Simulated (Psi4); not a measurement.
**C2HF (fluoroacetylene): B3LYP/def2-TZVP (density fitting with cc-pvdz-jkfit, sweep point 2)**

Aim: the vertical ionisation energy of C2HF (fluoroacetylene) at B3LYP/def2-TZVP (density fitting with cc-pvdz-jkfit, sweep point 2), from 2 runs. 

The calculation is run with Psi4 1.11.

2 further runs of the same task are left out: 2 set aside as unsound or not needed.

**1. Starting point**

The species is C2HF (4 atoms), meant as a singlet with charge 0. As SMILES, `C#CF`. The shape is that of a PBE0-D4/def2-TZVP optimisation.

Bond lengths: C1–C2 1.192 Å, C2–F3 1.270 Å, C1–H4 1.063 Å. Angles: C1–C2–F3 180.0°, C2–C1–H4 180.0°.

**2. A single-point energy at B3LYP/def2-TZVP (density fitting with cc-pvdz-jkfit, sweep point 2)**

Contents of calc.in:

```
memory 1600 mb

molecule {
  0 1
  C     -0.361030     0.453110    -0.290220
  C      0.303270    -0.380840     0.243810
  F      1.010600    -1.269010     0.812300
  H     -0.952830     1.196740    -0.765890
  symmetry c1
}

set {
  puream               true
  scf_type             df
  dft_radial_points    99
  dft_spherical_points 590
  df_basis_scf         cc-pvdz-jkfit
}

e, wfn = energy('b3lyp/def2-TZVP', return_wfn=True)
print_variables()
```

Launch:

```
$ psi4 calc.in calc.out -n 1
```

calc.out:

```text
Psi4 1.11 release

   => Loading Basis Set <=

    Name: DEF2-TZVP
    Role: ORBITAL
    Keyword: BASIS

         ---------------------------------------------------------
                                   SCF
                              RKS Reference
                        1 Threads,   1525 MiB Core
         ---------------------------------------------------------

  ==> Geometry <==

    Molecular point group: c1
    Full point group: C1

    Geometry (in Angstrom), charge = 0, multiplicity = 1:

       Center              X                  Y                   Z               Mass
    ------------   -----------------  -----------------  -----------------  -----------------
         C           -0.759754931232     0.953853189597    -0.610710993063    12.000000000000
         C           -0.095454931232     0.119903189597    -0.076680993063    12.000000000000
         F            0.611875068768    -0.768266810403     0.491809006937    18.998403162730
         H           -1.351554931232     1.697483189597    -1.086380993063     1.007825032230

  Running in c1 symmetry.

  Rotational constants: A = 69620985.11834  B =      0.32715  C =      0.32715 [cm^-1]
  Rotational constants: A = 2087184625700.81079  B =   9807.69205  C =   9807.69201 [MHz]
  Nuclear repulsion =   55.832094169203366

  Charge       = 0
  Multiplicity = 1
  Electrons    = 22
  Nalpha       = 11
  Nbeta        = 11

  ==> Algorithm <==

  SCF Algorithm Type is DF.
  DIIS enabled.
  MOM disabled.
  Fractional occupation disabled.
  Guess Type is SAD.
  Energy threshold   = 1.00e-06
  Density threshold  = 1.00e-06
  Integral threshold = 1.00e-12

  ==> Primary Basis <==

  Basis Set: DEF2-TZVP
    Blend: DEF2-TZVP
    Number of shells: 37
    Number of basis functions: 99
    Number of Cartesian functions: 114
    Spherical Harmonics?: true
    Max angular momentum: 3

  ==> DFT Potential <==

   => LibXC <=

    Version 7.1.2

   => Composite Functional: B3LYP <=

    B3LYP Hyb-GGA Exchange-Correlation Functional

    Deriv               =              1
    GGA                 =           TRUE
    Meta                =          FALSE

    Exchange Hybrid     =           TRUE
    MP2 Hybrid          =          FALSE

   => Exchange Functionals <=

    0.0800   Slater exchange
    0.7200         Becke 88

   => Exact (HF) Exchange <=

    0.2000               HF

   => Correlation Functionals <=

    0.1900   Vosko, Wilk & Nusair (VWN5_RPA)
    0.8100   Lee, Yang & Parr

   => LibXC Density Thresholds  <==

    XC_HYB_GGA_XC_B3LYP:  1.00E-15

   => Molecular Quadrature <=

    Radial Scheme          =       TREUTLER
    Pruning Scheme         =           NONE
    Nuclear Scheme         =       TREUTLER

    Blocking Scheme        =         OCTREE
    BS radius alpha        =              1
    Pruning alpha          =              1
    Radial Points          =             99
    Spherical Points       =            590
    Total Points           =         224750
    Total Blocks           =           1681
    Max Points             =            256
    Max Functions          =             98
    Weights Tolerance      =       1.00E-15

   => Loading Basis Set <=

    Name: CC-PVDZ-JKFIT
    Role: JKFIT
    Keyword: DF_BASIS_SCF

  ==> Integral Setup <==

  DFHelper Memory: AOs need 0.019 GiB; user supplied 0.592 GiB.
  SCF_SUBTYPE=INCORE selected. In-core MEM_DF algorithm will be used.
  Using in-core AOs.

  ==> MemDFJK: Density-Fitted J/K Matrices <==

    J tasked:                   Yes
    K tasked:                   Yes
    wK tasked:                   No
    Memory [MiB]:               606
    Algorithm:                 Core
    Schwarz Cutoff:           1E-12
    Mask sparsity (%):       0.9183
    Fitting Condition:        1E-10

   => Auxiliary Basis Set <=

  Basis Set: CC-PVDZ-JKFIT
    Blend: CC-PVDZ-JKFIT
    Number of shells: 81
    Number of basis functions: 233
    Number of Cartesian functions: 268
    Spherical Harmonics?: true
    Max angular momentum: 3

  Cached 100.0% of DFT collocation blocks in 0.525 [GiB].

  Minimum eigenvalue in the overlap matrix is 2.4623880573E-05.
  Reciprocal condition number of the overlap matrix is 4.2704124246E-06.
    Using symmetric orthogonalization.

  ==> Pre-Iterations <==

  SCF Guess: Superposition of Atomic Densities via on-the-fly atomic UHF (no occupation information).

   -------------------------
    Irrep   Nso     Nmo
   -------------------------
     A         99      99
   -------------------------
    Total      99      99
   -------------------------

  ==> Iterations <==

                           Total Energy        Delta E     RMS |[F,P]|

   @DF-RKS iter SAD:  -176.16213206315902   -1.76162e+02   0.00000e+00
   @DF-RKS iter   1:  -176.37706516942589   -2.14933e-01   7.28663e-03 DIIS/ADIIS
   @DF-RKS iter   2:  -176.16949534260021    2.07570e-01   9.00091e-03 DIIS/ADIIS
   @DF-RKS iter   3:  -176.57508543026054   -4.05590e-01   3.21489e-03 DIIS/ADIIS
   @DF-RKS iter   4:  -176.62024615880131   -4.51607e-02   5.51968e-04 DIIS/ADIIS
   @DF-RKS iter   5:  -176.62145982978097   -1.21367e-03   2.43316e-04 DIIS/ADIIS
   @DF-RKS iter   6:  -176.62164765444780   -1.87825e-04   2.45620e-05 DIIS
   @DF-RKS iter   7:  -176.62165047142383   -2.81698e-06   1.22872e-06 DIIS
   @DF-RKS iter   8:  -176.62165047627704   -4.85321e-09   2.55297e-07 DIIS
  Energy and wave function converged.

  ==> Post-Iterations <==

   Electrons on quadrature grid:
      Ntotal   =   22.0000000036 ; deviation = 3.625e-09

    Orbital Energies [Eh]
    ---------------------

    Doubly Occupied:

       1A    -24.769397     2A    -10.270871     3A    -10.186217
       4A     -1.312175     5A     -0.776153     6A     -0.646373
       7A     -0.537125     8A     -0.533232     9A     -0.533232
      10A     -0.296380    11A     -0.296380

    Virtual:

      12A      0.032716    13A      0.047194    14A      0.047194
      15A      0.075415    16A      0.160837    17A      0.204410
      18A      0.204410    19A      0.233421    20A      0.301734
      21A      0.301735    22A      0.316497    23A      0.369497
      24A      0.538997    25A      0.570394    26A      0.570394
      27A      0.604714    28A      0.604715    29A      0.677986
      30A      0.823666    31A      0.823666    32A      0.861569
      33A      0.863487    34A      0.863487    35A      0.972470
      36A      1.084302    37A      1.182695    38A      1.182697
      39A      1.191529    40A      1.380750    41A      1.380750
      42A      1.521751    43A      1.558571    44A      1.558571
      45A      1.723984    46A      1.902963    47A      1.902963
      48A      1.971792    49A      2.170316    50A      2.170317
      51A      2.339276    52A      2.495462    53A      2.495462
      54A      2.521141    55A      2.521141    56A      2.536339
      57A      2.537865    58A      2.537865    59A      2.598898
      60A      2.684882    61A      2.684882    62A      2.885402
      63A      2.915039    64A      2.915039    65A      2.940947
      66A      2.940947    67A      3.036333    68A      3.036333
      69A      3.072533    70A      3.072533    71A      3.303840
      72A      3.303840    73A      3.374388    74A      3.639551
      75A      3.639551    76A      3.885357    77A      4.110458
      78A      4.110459    79A      4.245073    80A      4.556042
      81A      4.752246    82A      4.752246    83A      5.113939
      84A      5.319769    85A      6.802786    86A      6.802786
      87A      6.969482    88A      6.969482    89A      7.526095
      90A      7.526095    91A      7.646862    92A      8.248665
      93A      8.248666    94A      8.806742    95A      8.806742
      96A      8.965884    97A     22.248762    98A     23.137463
      99A     57.104278

    Final Occupation by Irrep:
              A
    DOCC [    11 ]
    NA   [    11 ]
    NB   [    11 ]

  @DF-RKS Final Energy:  -176.62165047627704

   => Energetics <=

    Nuclear Repulsion Energy =             55.8320941692033657
    One-Electron Energy =                -352.0320928629980131
    Two-Electron Energy =                 137.0604871755035958
    DFT Exchange-Correlation Energy =     -17.4821389579859598
    Empirical Dispersion Energy =           0.0000000000000000
    VV10 Nonlocal Energy =                  0.0000000000000000
    Total Energy =                       -176.6216504762770398

Computation Completed

Properties will be evaluated at   0.000000,   0.000000,   0.000000 [a0]

Properties computed using the SCF density matrix

 Multipole Moments:

 ------------------------------------------------------------------------------------
     Multipole            Electronic (a.u.)      Nuclear  (a.u.)        Total (a.u.)
 ------------------------------------------------------------------------------------

 L = 1.  Multiply by 2.5417464519 to convert [e a0] to [Debye]
 Dipole X            :          1.7223787           -1.8442565           -0.1218778
 Dipole Y            :         -2.1627946            2.3160865            0.1532919
 Dipole Z            :          1.3844498           -1.4823992           -0.0979494
 Magnitude           :                                                    0.2189673

 ------------------------------------------------------------------------------------

	total time  =          8 seconds =       0.13 minutes

  Variable Map:
  ----------------------------------------------------------------------------
  "CURRENT ENERGY"              =>    -176.621650476277
  "CURRENT REFERENCE ENERGY"    =>    -176.621650476277
  "DD SOLVATION ENERGY"         =>       0.000000000000
  "DFT FUNCTIONAL TOTAL ENERGY" =>    -176.621650476277
  "DFT TOTAL ENERGY"            =>    -176.621650476277
  "DFT VV10 ENERGY"             =>       0.000000000000
  "DFT XC ENERGY"               =>     -17.482138957986
  "GRID ELECTRONS ALPHA"        =>      11.000000001812
  "GRID ELECTRONS BETA"         =>      11.000000001812
  "GRID ELECTRONS TOTAL"        =>      22.000000003625
  "NUCLEAR REPULSION ENERGY"    =>      55.832094169203
  "ONE-ELECTRON ENERGY"         =>    -352.032092862998
  "PCM POLARIZATION ENERGY"     =>       0.000000000000
  "PE ENERGY"                   =>       0.000000000000
  "SCF ITERATION ENERGY"        =>    -176.621650476277
  "SCF ITERATIONS"              =>       8.000000000000
  "SCF TOTAL ENERGY"            =>    -176.621650476277
  "TWO-ELECTRON ENERGY"         =>     137.060487175504
  "XC GRID RADIAL POINTS"       =>      99.000000000000
  "XC GRID SPHERICAL POINTS"    =>     590.000000000000
  "XC GRID TOTAL POINTS"        =>  224750.000000000000

  Array Variable Map:
  ----------------------------------------------------------------------------
  "CURRENT DIPOLE"              =>      -0.121877757458 ... -0.097949379574 1 by 3
  "SCF DIPOLE"                  =>      -0.121877757458 ... -0.097949379574 1 by 3
  "SCF TOTAL ENERGIES"          =>    -176.162132063159 ... -176.621650476277 1 by 9

    Psi4 run time: 0:00:08.02
```

It took 9.9 s on 1 thread of AMD EPYC 7R43 (Zen 3), shared host; peak memory 0.76 GiB.

(Part 1 of 2 ends here.)
